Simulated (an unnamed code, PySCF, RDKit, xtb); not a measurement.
**Solving BO, step by step**

Task: start from the formula BO (odd number of electrons), draw up candidate structures, narrow them down in stages, and characterise the one that lies lowest at 298.15 K.

The funnel: GFN2-xTB relaxations, single points with a density functional, relaxations at BLYP-D3(BJ)/def2-SVP, harmonic vibrations, and a last energy at a higher level. All values are calculated.

## Step 1: Drawing up candidates

A program enumerates the bonding patterns with one Lewis structure each (two rings at most, one unusual centre or charged pair), with their diastereomers. O–O, O–halogen and N–halogen bonds and N–N–N chains are not drawn. That gives 1 candidate.

| label | SMILES | spin |
| --- | --- | --- |
| c081 | [B]=O | doublet |

Candidates are built by distance geometry, with a force field where one applies, in up to four conformers (letters a to d). 2 starts with atoms placed at random are added, to find patterns that the rules miss.

## Step 2: Cheap relaxation of all starts

All 3 starts are relaxed the same way. One of them, c727 (atoms placed at random), in full:

File start.xyz:

```xyz
2
c727
B      0.757010    -1.094440     0.247240
O      0.741660    -0.383570    -0.952910
```

Command:

```sh
$ xtb start.xyz --gfn 2 --opt --uhf 1
```

The program printed, cut to the lines that bear on the results:

```text
* xtb version 6.7.1
[...]
          :  # basis functions                   8          :
[...]
          :  # electrons                         9          :
[...]
          :  Hamiltonian                  GFN2-xTB          :
[...]
          :  net charge                          0          :
          :  unpaired electrons                  1          :
[...]
   *** convergence criteria satisfied after 10 iterations ***
[...]
   *** GEOMETRY OPTIMIZATION CONVERGED AFTER 6 ITERATIONS ***
[...]
   *** convergence criteria satisfied after 3 iterations ***
[...]
         ::                     SUMMARY                     ::
         :::::::::::::::::::::::::::::::::::::::::::::::::::::
         :: total energy              -5.252715942862 Eh    ::
         :: gradient norm              0.000898340336 Eh/a0 ::
         :: HOMO-LUMO gap              4.961779971876 eV    ::
         ::.................................................::
         :: SCC energy                -5.310288373201 Eh    ::
         :: -> isotropic ES            0.031514686790 Eh    ::
         :: -> anisotropic ES          0.000788942217 Eh    ::
         :: -> anisotropic XC         -0.001845035137 Eh    ::
         :: -> dispersion             -0.000307132806 Eh    ::
         :: repulsion energy           0.057572430339 Eh    ::
         :: add. restraining           0.000000000000 Eh    ::
         :: total charge               0.000000000000 e     ::
         :::::::::::::::::::::::::::::::::::::::::::::::::::::
[...]
         5        1.0000           -0.3627033              -9.8697 (HOMO)
         6                         -0.1803612              -4.9079 (LUMO)
[...]
     #   Z          covCN         q      C6AA      α(0)
     1   5          0.789     0.336    52.068    15.183
     2   8          0.789    -0.336    20.470     6.064
[...]
     #   Z sym  total        # sym  WBO       # sym  WBO       # sym  WBO
 ---------------------------------------------------------------------------
     1   5      2.433 --     2      2.433
     2   8      2.433 --     1      2.433
 ---------------------------------------------------------------------------
[...]
molecular dipole:
                 x           y           z       tot (Debye)
 q only:        0.008      -0.383       0.647
   full:        0.009      -0.422       0.712       2.103
molecular quadrupole (traceless):
[...]
          | TOTAL ENERGY               -5.252715942862 Eh   |
          | GRADIENT NORM               0.000898340336 Eh/α |
          | HOMO-LUMO GAP               4.961779971876 eV   |
           -------------------------------------------------
[...]
```

## Step 3: Distinct minima at GFN2-xTB

3 of the 3 relaxations converged; 2 ended on a minimum already found. 1 distinct structure remains:

| label | start | SMILES after | spin | energy (kcal/mol) |
| --- | --- | --- | --- | --- |
| c081a | drawn and random | [B]=O | doublet | 0.0 |

GFN2-xTB has no spin polarisation, so it can't rank spin states and is rough for open shells.

## Step 4: Screening with a density functional

A choice of the minima (the low ones first, few conformers of a pattern, up to a cap) and the lowest that fell apart get a single point at r2SCAN-D4/def2-SVP on the tight-binding geometry, and one at HF/STO-3G for comparison. The first, c081a:

File input.yaml:

```yaml
crystal:
  periodic: [false, false, false]
  atoms:
    - {symbol: B, position_ang: [-4.079375, -0.096649, -0.898359]}
    - {symbol: O, position_ang: [-4.155678, 0.936258, -1.474161]}
basis:
  gaussian: {orbitals: def2-SVP}
hamiltonian: {xc: {name: r2SCAN}, dispersion: d4}
magnetization: {spin_polarized: true, initial_magnetization: 1}
scf: {lower_state_search: off}
```

Command:

```sh
$ dft run input.yaml --threads 1 --pin off --max-ram 2610MiB --events-out events.jsonl --progress --plain --runs-dir runs
```

The program printed, cut to the lines that bear on the results:

```text
Warning: RAYON_NUM_THREADS=1 ignored (pool sized by the plan → 1); use --threads N
Functional definition: r2SCAN
  name "r2SCAN"
[...]
297 factors; their error is unknown
[...]
mean field -2718.32835259 eV, -99.8967244087 hartree, gradient 1.8e-6 eV, S^2 0.766028; 0 other end points of the search recorded, 0 dependent functions left out
reference -2718.32836062 eV, -99.8967247035 hartree; 7, 6 occupied and 21, 22 virtual orbitals, 297 factors
Total energy: -2718.33118741 eV, -99.8968285861 hartree
Checks for a lower state left out: stability, starts, cluster_reference, orbital_swaps, neighbouring_geometries, increment
```

It took 0.75 s on 1 thread of Arm Neoverse V1, shared host.

Relative energies in kcal/mol, each column from its lowest structure that stays in one piece:

| label | SMILES | spin | GFN2-xTB | HF/STO-3G | r2SCAN-D4/def2-SVP |
| --- | --- | --- | --- | --- | --- |
| c081a | [B]=O | doublet | 0.0 | 0.0 | 0.0 |

## Step 5: Refinement at BLYP-D3(BJ)/def2-SVP

1 candidate is relaxed at BLYP-D3(BJ)/def2-SVP (chosen among the lowest in one piece). The first, c081a:

File input.xyz:

```xyz
2

B     -4.079375    -0.096649    -0.898359
O     -4.155678     0.936258    -1.474161
```

File input.py:

```python
# [B]=O
from pyscf import gto, dft
from pyscf.geomopt.geometric_solver import kernel as optimise

mol = gto.M(
    atom='input.xyz',
    max_memory=1860,
    spin=1,
    verbose=3,
    basis='def2-svp',
)

calc0 = dft.UKS(mol, xc='blyp')
calc0 = calc0.density_fit(auxbasis='def2-universal-jkfit')
calc0.max_cycle = 100
calc0.conv_tol = 1e-10
calc0.disp = 'd3bj'
calc0.grids.level = 4
converged, mol_eq = optimise(calc0, maxsteps=100, convergence_set='GAU_TIGHT')
print('converged:', converged)
print(mol_eq.tostring())

calc0.reset(mol_eq)
mol = mol_eq
calc0.kernel()
if not calc0.converged:
    calc0 = calc0.newton().run(calc0.mo_coeff, calc0.mo_occ)
energy = calc0.e_tot
print(f'total energy: {energy:.8f} hartree')
```

Command:

```sh
$ OMP_NUM_THREADS=1 python input.py
```

The program printed:

```text
#|     Arguments passed to driver run_optimizer():      |#
convergence_set           GAU_TIGHT
maxiter                   100
----------------------------------------------------------
Custom engine selected.
Bonds will be generated from interatomic distances less than 1.20 times sum of covalent radii
6 internal coordinates being used (instead of 6 Cartesians)
Internal coordinate system (atoms numbered from 1):
Distance 1-2
Translation-X 1-2
Translation-Y 1-2
Translation-Z 1-2
Rotation-A 1-2
Rotation-B 1-2
Rotation-C 1-2
> ===== Optimization Info: ====
> Job type: Energy minimization
> Maximum number of optimization cycles: 100
> Initial / maximum trust radius (Angstrom): 0.100 / 0.300
> Convergence Criteria:
> Will converge when all 5 criteria are reached:
>  |Delta-E| < 1.00e-06
>  RMS-Grad  < 1.00e-05
>  Max-Grad  < 1.50e-05
>  RMS-Disp  < 4.00e-05
>  Max-Disp  < 6.00e-05
> === End Optimization Info ===

Geometry optimization cycle 1
Cartesian coordinates (Angstrom)
 Atom        New coordinates             dX        dY        dZ
   B  -4.079375  -0.096649  -0.898359    0.000000  0.000000  0.000000
   O  -4.155678   0.936258  -1.474161    0.000000 -0.000000  0.000000

WARN: Mole.unit (angstrom) is changed to Bohr

WARN: HOMO -0.242459040795469 >= LUMO -0.242459040795469

converged SCF energy = -99.9365998659624  <S^2> = 0.75552151  2S+1 = 2.0055139
--------------- DFUKS_Scanner gradients ---------------
         x                y                z
0 B    -0.0035886896     0.0485807239    -0.0270810844
1 O     0.0035947488    -0.0485735715     0.0270807205
----------------------------------------------
cycle 1: E = -99.936599866  dE = -99.9366  norm(grad) = 0.0788164
Step    0 : Gradient = 5.573e-02/5.573e-02 (rms/max) Energy = -99.9365998660
Hessian Eigenvalues: 5.00000e-02 5.00000e-02 5.00000e-02 ... 5.00000e-02 5.00000e-02 1.12727e+00

Geometry optimization cycle 2
Cartesian coordinates (Angstrom)
 Atom        New coordinates             dX        dY        dZ
   B  -4.078521  -0.108110  -0.891980    0.000854 -0.011461  0.006379
   O  -4.156660   0.947568  -1.480533   -0.000982  0.011310 -0.006372
converged SCF energy = -99.9381433572512  <S^2> = 0.75585742  2S+1 = 2.0058489
--------------- DFUKS_Scanner gradients ---------------
         x                y                z
0 B    -0.0005193083     0.0070123774    -0.0039091134
1 O     0.0005275108    -0.0070014963     0.0039079165
----------------------------------------------
cycle 2: E = -99.9381433573  dE = -0.00154349  norm(grad) = 0.0113708
Step    1 : Displace = 1.308e-02/1.308e-02 (rms/max) Trust = 1.000e-01 (=) Grad = 8.040e-03/8.045e-03 (rms/max) E (change) = -99.9381433573 (-1.543e-03) Quality = 1.120
Hessian Eigenvalues: 4.99998e-02 5.00000e-02 5.00000e-02 ... 5.00000e-02 5.00000e-02 9.64638e-01

Geometry optimization cycle 3
Cartesian coordinates (Angstrom)
 Atom        New coordinates             dX        dY        dZ
   B  -4.078347  -0.110135  -0.890853    0.000174 -0.002024  0.001127
   O  -4.157037   0.949323  -1.481630   -0.000377  0.001755 -0.001097
converged SCF energy = -99.9381799926568  <S^2> = 0.75591478  2S+1 = 2.0059061
--------------- DFUKS_Scanner gradients ---------------
         x                y                z
0 B    -0.0000505630     0.0006766016    -0.0003769565
1 O     0.0000589569    -0.0006649597     0.0003754639
----------------------------------------------
cycle 3: E = -99.9381799927  dE = -3.66354e-05  norm(grad) = 0.00109044
Step    2 : Displace = 2.205e-03/2.205e-03 (rms/max) Trust = 1.414e-01 (+) Grad = 7.711e-04/7.762e-04 (rms/max) E (change) = -99.9381799927 (-3.664e-05) Quality = 1.093
Hessian Eigenvalues: 4.99876e-02 5.00000e-02 5.00000e-02 ... 5.00000e-02 5.00000e-02 8.72246e-01

Geometry optimization cycle 4
Cartesian coordinates (Angstrom)
 Atom        New coordinates             dX        dY        dZ
   B  -4.078298  -0.110444  -0.890680    0.000049 -0.000310  0.000173
   O  -4.157285   0.949356  -1.481768   -0.000248  0.000033 -0.000137
converged SCF energy = -99.9381803436195  <S^2> = 0.75592081  2S+1 = 2.0059121
--------------- DFUKS_Scanner gradients ---------------
         x                y                z
0 B    -0.0000013537     0.0000140668    -0.0000075152
1 O     0.0000097094    -0.0000022822     0.0000059714
----------------------------------------------
cycle 4: E = -99.9381803436  dE = -3.50963e-07  norm(grad) = 1.97819e-05
Step    3 : Displace = 2.342e-04/2.342e-04 (rms/max) Trust = 2.000e-01 (+) Grad = 1.399e-05/1.601e-05 (rms/max) E (change) = -99.9381803436 (-3.510e-07) Quality = 1.017
Hessian Eigenvalues: 4.88646e-02 5.00000e-02 5.00000e-02 ... 5.00000e-02 5.00000e-02 8.70173e-01

Geometry optimization cycle 5
Cartesian coordinates (Angstrom)
 Atom        New coordinates             dX        dY        dZ
   B  -4.078267  -0.110548  -0.890621    0.000032 -0.000104  0.000058
   O  -4.157501   0.949201  -1.481792   -0.000215 -0.000155 -0.000024
converged SCF energy = -99.9381803428399  <S^2> = 0.75592089  2S+1 = 2.0059122
--------------- DFUKS_Scanner gradients ---------------
         x                y                z
0 B    -0.0000000512    -0.0000023390     0.0000016691
1 O     0.0000083511     0.0000142014    -0.0000032369
----------------------------------------------
cycle 5: E = -99.9381803428  dE = 7.79565e-10  norm(grad) = 1.7034e-05
Step    4 : Displace = 5.960e-06/5.960e-06 (rms/max) Trust = 2.828e-01 (+) Grad = 1.204e-05/1.679e-05 (rms/max) E (change) = -99.9381803428 (+7.796e-10) Quality = -0.216
Poor-quality step dominated by net translation/rotation detected; will project out net forces and torques past this point.
Hessian Eigenvalues: 1.69263e-03 5.00000e-02 5.00000e-02 ... 5.00000e-02 5.00551e-02 1.61910e+00

Geometry optimization cycle 6
Cartesian coordinates (Angstrom)
 Atom        New coordinates             dX        dY        dZ
   B  -4.078211  -0.110737  -0.890516    0.000056 -0.000189  0.000105
   O  -4.157897   0.948906  -1.481833   -0.000397 -0.000295 -0.000041
converged SCF energy = -99.9381803407938  <S^2> = 0.75592085  2S+1 = 2.0059121
--------------- DFUKS_Scanner gradients ---------------
         x                y                z
0 B     0.0000005991    -0.0000112596     0.0000066359
1 O     0.0000075960     0.0000232620    -0.0000082475
----------------------------------------------
cycle 6: E = -99.9381803408  dE = 2.04605e-09  norm(grad) = 2.89485e-05
Step    5 : Displace = 3.998e-06/3.998e-06 (rms/max) Trust = 4.000e-06 (-) Grad = 1.845e-05/1.845e-05 (rms/max) E (change) = -99.9381803408 (+2.046e-09) Quality = -0.166
Hessian Eigenvalues: 2.39587e-02 5.00000e-02 5.00000e-02 ... 5.00107e-02 5.05354e-02 1.55138e+00

Geometry optimization cycle 7
Cartesian coordinates (Angstrom)
 Atom        New coordinates             dX        dY        dZ
   B  -4.078186  -0.110732  -0.890506    0.000024  0.000005  0.000010
   O  -4.157932   0.948888  -1.481842   -0.000034 -0.000017 -0.000009
converged SCF energy = -99.9381803408204  <S^2> = 0.75592094  2S+1 = 2.0059122
--------------- DFUKS_Scanner gradients ---------------
         x                y                z
0 B     0.0000001346    -0.0000055910     0.0000034569
1 O     0.0000080468     0.0000176108    -0.0000050748
----------------------------------------------
cycle 7: E = -99.9381803408  dE = -2.65601e-11  norm(grad) = 2.10683e-05
Step    6 : Displace = 3.029e-06/3.029e-06 (rms/max) Trust = 4.000e-06 (=) Grad = 1.196e-05/1.196e-05 (rms/max) E (change) = -99.9381803408 (-2.656e-11) Quality = 0.161
Hessian Eigenvalues: 9.51142e-03 4.07522e-02 5.00000e-02 ... 5.00000e-02 5.00158e-02 1.09846e+00

Geometry optimization cycle 8
Cartesian coordinates (Angstrom)
 Atom        New coordinates             dX        dY        dZ
   B  -4.078161  -0.110723  -0.890497    0.000025  0.000010  0.000009
   O  -4.157960   0.948875  -1.481850   -0.000029 -0.000013 -0.000008
converged SCF energy = -99.9381803405601  <S^2> = 0.75592084  2S+1 = 2.0059121
--------------- DFUKS_Scanner gradients ---------------
         x                y                z
0 B    -0.0000007338     0.0000059140    -0.0000029649
1 O     0.0000089027     0.0000061214     0.0000013411
----------------------------------------------
cycle 8: E = -99.9381803406  dE = 2.60286e-10  norm(grad) = 1.27606e-05
Step    7 : Displace = 4.103e-06/4.103e-06 (rms/max) Trust = 4.000e-06 (=) Grad = 1.595e-06/1.595e-06 (rms/max) E (change) = -99.9381803406 (+2.603e-10) Quality = -1.188
Hessian Eigenvalues: 9.51142e-03 4.07522e-02 5.00000e-02 ... 5.00000e-02 5.00158e-02 1.09846e+00
Converged! =D

converged: True
B          -4.07816138       -0.11072294       -0.89049721
O          -4.15796003        0.94887491       -1.48185042

WARN: HOMO -0.241536603385648 >= LUMO -0.241536603385648

converged SCF energy = -99.9381803405558  <S^2> = 0.75592085  2S+1 = 2.0059121
total energy: -99.93818034 hartree
```

Energy change by step (eV): 0.0000, -0.0420, -0.0430, -0.0430, -0.0430, -0.0430, -0.0430, -0.0430.

After the run. Bond lengths: B1–O2 1.216 Å.

## Step 6: After refinement

| label | spin | r2SCAN-D4/def2-SVP (kcal/mol) | BLYP-D3(BJ)/def2-SVP, relaxed (kcal/mol) |
| --- | --- | --- | --- |
| c081a | doublet | 0.0 | 0.0 |

## Step 7: Harmonic analysis of the finalists

The lowest few in one piece go on as finalists. Harmonic vibrations at BLYP-D3(BJ)/def2-SVP test each finalist and give the zero-point energy and the thermal terms. The first, c081a:

File input.yaml:

```yaml
crystal:
  periodic: [false, false, false]
  atoms:
    - {symbol: B, position_ang: [0.000000, 0.000000, -0.608033]}
    - {symbol: O, position_ang: [0.000000, 0.000000, 0.608033]}
basis:
  gaussian:
    orbitals: def2-SVP
magnetization:
  spin_polarized: true
  initial_magnetization: 1
hamiltonian:
  xc: {name: BLYP}
  dispersion: d3bj
scf:
  lower_state_search: off
phonons: {}
```

Command:

```sh
$ dft run input.yaml --threads 1 --pin off --max-ram 2610MiB --events-out events.jsonl --progress --plain --runs-dir runs
```

The program printed, cut to the lines that bear on the results:

```text
Warning: RAYON_NUM_THREADS=1 ignored (pool sized by the plan → 1); use --threads N
Functional definition: BLYP
  name "BLYP"
[...]
297 factors; their error is unknown
[...]
mean field -2719.42804641 eV, -99.9371374112 hartree, gradient 2.2e-6 eV, S^2 0.755920; 0 other end points of the search recorded, 0 dependent functions left out
[...]
reference -2719.42825036 eV, -99.9371449061 hartree; 7, 6 occupied and 21, 22 virtual orbitals, 297 factors
[...]
297 factors; their error is unknown
mean field -2719.42804641 eV, -99.9371374112 hartree, gradient 4.5e-7 eV, S^2 0.755920; 0 other end points of the search recorded, 0 dependent functions left out
[...]
reference -2719.42825036 eV, -99.9371449061 hartree; 7, 6 occupied and 21, 22 virtual orbitals, 297 factors
[...]
297 factors; their error is unknown
[...]
297 factors; their error is unknown
mean field -2719.42778816 eV, -99.9371279207 hartree, gradient 1.8e-6 eV, S^2 0.755953; 0 other end points of the search recorded, 0 dependent functions left out
[...]
reference -2719.42799200 eV, -99.9371354115 hartree; 7, 6 occupied and 21, 22 virtual orbitals, 297 factors
[...]
297 factors; their error is unknown
[...]
mean field -2719.42778409 eV, -99.9371277711 hartree, gradient 7.1e-7 eV, S^2 0.755888; 0 other end points of the search recorded, 0 dependent functions left out
[...]
reference -2719.42798815 eV, -99.9371352701 hartree; 7, 6 occupied and 21, 22 virtual orbitals, 297 factors
Total energy: -2719.45605692 eV, -99.9381667785 hartree
Atom 0 at     0.000000     0.000000    -0.608033 Å, force     0.000000     0.000000    -0.000129 eV/Å
Atom 1 at     0.000000     0.000000     0.608033 Å, force    -0.000000    -0.000000     0.000129 eV/Å
Dipole moment:    -0.000000     0.000000    -0.388326 e Å
Vibrations: 1873.77 cm⁻¹, zero-point energy 0.116159 eV
Checks for a lower state left out: stability, starts, cluster_reference, orbital_swaps, neighbouring_geometries, increment
```

Run time: 3.3 s. Hardware: 1 thread of Arm Neoverse V1, shared host.

## Step 8: Thermal terms of the finalists

At 298.15 K and 1 atm, ideal gas, rigid rotor and harmonic oscillator:

| label | SMILES | spin | point group | lowest mode (cm⁻¹) | zero-point (kcal/mol) | G − E (kcal/mol) |
| --- | --- | --- | --- | --- | --- | --- |
| c081a | [B]=O | doublet | C∞v | 1874 | 2.7 | -9.7 |

## Step 9: The final energy

Single points at CCSD(T)/def2-QZVPP on the refined geometries decide the order.

c081a, CCSD(T)/def2-QZVPP:

File input.yaml:

```yaml
crystal:
  periodic: [false, false, false]
  atoms:
    - {symbol: B, position_ang: [0.000000, 0.000000, -0.608033]}
    - {symbol: O, position_ang: [0.000000, 0.000000, 0.608033]}
basis:
  gaussian:
    orbitals: def2-QZVPP.json
magnetization:
  spin_polarized: true
  initial_magnetization: 1
correlation:
  method: ccsd_t
  frozen_orbitals: {O: 1, B: 1}
scf:
  omitted_lower_state_checks: [cluster_reference]
```

The basis set def2-QZVPP is read from a file made from the Basis Set Exchange's data (not shown).

Command:

```sh
$ dft run input.yaml --threads 1 --pin off --max-ram 2610MiB --events-out events.jsonl --progress --plain --runs-dir runs
```

The program printed, cut to the lines that bear on the results:

```text
Warning: RAYON_NUM_THREADS=1 ignored (pool sized by the plan → 1); use --threads N
Functional definition: HF
  name "HF"
[...]
720 factors; integrals over basis functions are off by at most 1.3e-3 eV
[...]
mean field -2709.28250351 eV, -99.5642955864 hartree, gradient 9.4e-6 eV, S^2 0.803287; 3 other end points of the search recorded, 0 dependent functions left out
2 core orbitals not correlated: weight in the atoms' cores, before any rotation towards them, 1.000 or more for the frozen orbitals, at most 0.000 for the correlated occupied ones
reference -2709.28250351 eV, -99.5642955864 hartree; 5, 4 occupied and 107, 108 virtual orbitals, 720 factors
second order -8.72904217 eV of doubles, -0.00000000 eV of singles
cycle   1  -8.28216103 eV  change    4.5e-1 eV  update   9.3e-2
[...]
cycle  12  -8.67676714 eV  change    3.1e-6 eV  update   8.3e-6
perturbative correction -0.43803700 eV, -0.0160975629 hartree
Total energy: -2718.39730765 eV, -99.8992584604 hartree
Checks for a lower state left out: cluster_reference
```

Wall time 10 s (1 thread of Arm Neoverse V1, shared host); peak memory 0.68 GiB.

## Step 10: Free energies and the winner

Energies in kcal/mol from c081a; G adds the thermal terms to the CCSD(T)/def2-QZVPP energy. The columns left of the relaxed level are at the tight-binding geometries.

| label | SMILES | spin | GFN2-xTB | HF/STO-3G | r2SCAN-D4/def2-SVP | BLYP-D3(BJ)/def2-SVP | HF/def2-QZVPP | MP2/def2-QZVPP | CCSD(T)/def2-QZVPP | G | share at equilibrium | T1 |
| --- | --- | --- | --- | --- | --- | --- | --- | --- | --- | --- | --- | --- |
| c081a | [B]=O | doublet | 0.0 | 0.0 | 0.0 | 0.0 | 0.0 | 0.0 | 0.0 | 0.0 | 100.0 % | 0.029 |

Lowest found: c081a, `[B]=O`, a doublet of point group C∞v. Bond lengths: B1–O2 1.216 Å.

```xyz
2

B     0.0000    0.0000   -0.6080
O     0.0000    0.0000    0.6080
```

(Part 1 of 2 ends here.)
